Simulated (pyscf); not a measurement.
CH₃⁻ + H₂C=CH₂ → CH₄ + HC⁻=CH₂, a proton transfer (singlet surface; C–H broken, C–H formed). PySCF, gas phase, ωB97X-D3(BJ)/def2-SVPD geometries. MP2 and CC: frozen core, UHF for open shells. ΔMP2 is the change of the MP2 total energy from the triple- to the quadruple-zeta basis. Energies in eV from the separated reactants.

Small-basis levels: PySCF, no dispersion term, spherical d functions. AM1 to PM7: differences of heats of formation from MOPAC. GFN2-xTB: tblite. Cost: rough CPU time at the saddle relative to B3LYP/6-31G*, from one job on a shared machine, so factors of about 2 may be timing noise.

```
level                                  barrier  reaction energy        cost
----------------------------------  ----------  ---------------  ----------
HF/3-21G                                 -0.40            -0.91        0.04
MP2/6-31G*                               -0.50            -0.85        0.08
B3LYP/6-311+G**                           0.06            -0.46           2
PBE/def2-SVP                             -0.76            -0.75           2
GFN2-xTB                                 -0.87            -0.62           –
PM3                                      -1.29            -0.85           –
PM6                                 (withheld)            -0.70           –
CCSD(T)/def2-TZVPPD + ΔMP2(QZVPPD)  (withheld)            -0.49           –
```

Some entries are withheld; supply them.


- PM6, barrier: -0.79
- CCSD(T)/def2-TZVPPD + ΔMP2(QZVPPD), barrier: 0.07

Against the last row the barrier runs from -1.37 (PM3) to -0.02 eV (B3LYP/6-311+G**); B3LYP/6-311+G** happens to lie closest here (0.02 eV apart). At HF/3-21G, MP2/6-31G*, PBE/def2-SVP, GFN2-xTB, PM3, PM6 this geometry lies under one side, so the entry may be no barrier of that level: it is a single point on another level's saddle. CCSD(T)/def2-TZVPPD + ΔMP2(QZVPPD) has limits of its own. On the reactant side the descent ends in a complex, 0.32 eV under the separated species and 0.35 eV under the saddle at ωB97X-D3(BJ)/def2-TZVPD. On the product side the descent ends in a complex, 0.19 eV under the separated species and 0.73 eV under the saddle at ωB97X-D3(BJ)/def2-TZVPD. One saddle was located; it need not be the lowest between these sides. The angle at the transferred H is 176°. The CCSD(T) − MP2 part came from the unnamed code, without density fitting, for the separated species, and from density-fitted CCSD(T) in PySCF for the saddle.
